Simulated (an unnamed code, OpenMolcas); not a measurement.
# Errors in the atomisation enthalpy at 298 K

10 molecules with nitrogen; the atomisation enthalpy at 298 K in kJ/mol, computed less measured. Shapes, held fixed at every level: PBE0-D4/def2-TZVP. Flexible molecules stand in one conformer, not always the lowest. Thermal terms are harmonic and unscaled (PBE0-D4/def2-TZVP); the spin-orbit lowering of the free atoms is taken from their spectra. Programs: unnamed code, OpenMolcas 26.06. A level may come from different programs for different species; with the same settings they agree closely. Measured values: Active Thermochemical Tables, CRC Handbook of Chemistry and Physics, NIST-JANAF tables.

Levels: A = B3LYP/6-31G* (spherical functions); B = r2SCAN0-D4/def2-TZVPP; C = wB97M-V/def2-TZVPP; D = MP2/def2-SVP.

```json
{"molecule": "N2O (nitrous oxide)", "from tabulated heats": "1112", "A": "-4", "B": "-93", "C": "+5", "D": "-29"}
{"molecule": "CHNS (isothiocyanic acid)", "from tabulated heats": "1557", "A": "-24", "B": "-46", "C": "+14", "D": "-73"}
{"molecule": "NF3 (nitrogen trifluoride)", "from tabulated heats": "843", "A": "+28", "B": "-84", "C": "+22", "D": "-80"}
{"molecule": "CH3N (methanimine)", "from tabulated heats": "1755", "A": "-11", "B": "-53", "C": "+6", "D": "-103"}
{"molecule": "HNO3 (peroxynitrous acid)", "from tabulated heats": "1451", "A": "-20", "B": "-124", "C": "+10", "D": "-118"}
{"molecule": "CH3NO (formamide)", "from tabulated heats": "2286", "A": "-26", "B": "-68", "C": "+9", "D": "-105"}
{"molecule": "N2H4 (hydrazine)", "from tabulated heats": "1721", "A": "-33", "B": "-68", "C": "+15", "D": "-175"}
{"molecule": "C3H3NO (oxazole)", "from tabulated heats": "3542", "A": "-17", "B": "-81", "C": "+17", "D": "-83"}
{"molecule": "C3H5N (isocyanoethane)", "from tabulated heats": "3571", "A": "-22", "B": "-79", "C": "+8", "D": "-128"}
{"molecule": "C4H11N (SMILES CC(C)(C)N)", "from tabulated heats": "5859", "A": "-42", "B": "-67", "C": "+12", "D": "-249"}
```

(1) Sum up the errors.

Answers

(1) 
| level | kind | mean error | mean absolute error | worst case |
| --- | --- | --- | --- | --- |
| B3LYP/6-31G* (spherical functions) | global hybrid | -17.1 | 22.7 | C4H11N |
| r2SCAN0-D4/def2-TZVPP | global hybrid | -76.3 | 76.3 | HNO3 |
| wB97M-V/def2-TZVPP | range-separated hybrid | +11.8 | 11.8 | NF3 |
| MP2/def2-SVP | perturbation theory | -114.3 | 114.3 | C4H11N |

On this set wB97M-V/def2-TZVPP has the smallest mean absolute error and MP2/def2-SVP the largest. B3LYP/6-31G* (spherical functions) is too low in 9 of 10; r2SCAN0-D4/def2-TZVPP is too low in 10 of 10; wB97M-V/def2-TZVPP is too high in 10 of 10; MP2/def2-SVP is too low in 10 of 10. Heats of the atoms come from ATcT where it has them. The levels differ in basis as well as in method. Correlated wave functions converge slowly with the basis. The set is small.

Run times: wall time, on various AMD EPYC, Arm Neoverse and Intel Xeon processors (where recorded). For example: r2SCAN0-D4/def2-TZVPP single point in the unnamed code (10 runs, 3 to 16 atoms), 0.5 to 7.5 s each on 2 to 4 threads; wB97M-V/def2-TZVPP single point in the unnamed code (10 runs, 3 to 16 atoms), 0.9 to 19 s each on 2 to 4 threads; PBE0-D4/def2-TZVP vibrational analysis in the unnamed code (10 runs, 3 to 16 atoms), 7 s to 5.1 min each on 2 to 4 threads. Each time covers all that its run computed. Some hosts were shared with other jobs. The unnamed code was a development build.
